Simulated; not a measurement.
Geometry (Å), basis def2-TZVPD:
```xyz
6

C      0.01119     0.75890    -0.01239
C      1.30489     1.02329     0.00343
Cl    -0.63701    -0.85323     0.00418
H     -0.75905     1.51625    -0.03695
H      2.05292     0.24314     0.02803
H      1.63881     2.05238    -0.00839
```

Output of a run of the program:

```
Functional definition: PBE
integrals: 0.05 GiB planned
781 factors; their error is unknown
mean field: 0.54 GiB planned
mean field evaluation 1: about -14609.3215 eV, gradient 6.6e1 eV
mean field evaluation 2: about -14392.0138 eV, gradient 1.7e2 eV
mean field evaluation 4: about -14633.2253 eV, gradient 9.8e0 eV
mean field evaluation 8: about -14633.8494 eV, gradient 1.2e-1 eV
mean field evaluation 16: about -14633.8245 eV, gradient 4.4e-3 eV
mean field evaluation 32: about -14631.1409 eV, gradient 3.0e-3 eV
mean field -14633.82454813 eV, -537.7831329813 hartree, gradient 1.6e-5 eV, S^2 2.006258; 5 other end points of the search recorded, 0 dependent functions left out
reference -14633.82460342 eV, -537.7831350131 hartree; 17, 15 occupied and 130, 132 virtual orbitals, 781 factors
Total energy: -14633.82460342 eV, -537.7831350131 hartree
```

Problem. Write an input that produces this run.

Solution. This is not unique; one that fits is 
Input:
```yaml
crystal:
  periodic: [false, false, false]
  atoms:
    - {symbol: C, position_ang: [0.01118773, 0.75889942, -0.01238914]}
    - {symbol: C, position_ang: [1.30488840, 1.02329449, 0.00343307]}
    - {symbol: Cl, position_ang: [-0.63700773, -0.85323169, 0.00417952]}
    - {symbol: H, position_ang: [-0.75905041, 1.51625302, -0.03695357]}
    - {symbol: H, position_ang: [2.05291747, 0.24314247, 0.02802818]}
    - {symbol: H, position_ang: [1.63880765, 2.05237986, -0.00839007]}
basis:
  gaussian:
    orbitals: def2-TZVPD
hamiltonian:
  xc: {name: PBE}
magnetization: {spin_polarized: true, initial_magnetization: 2}
```
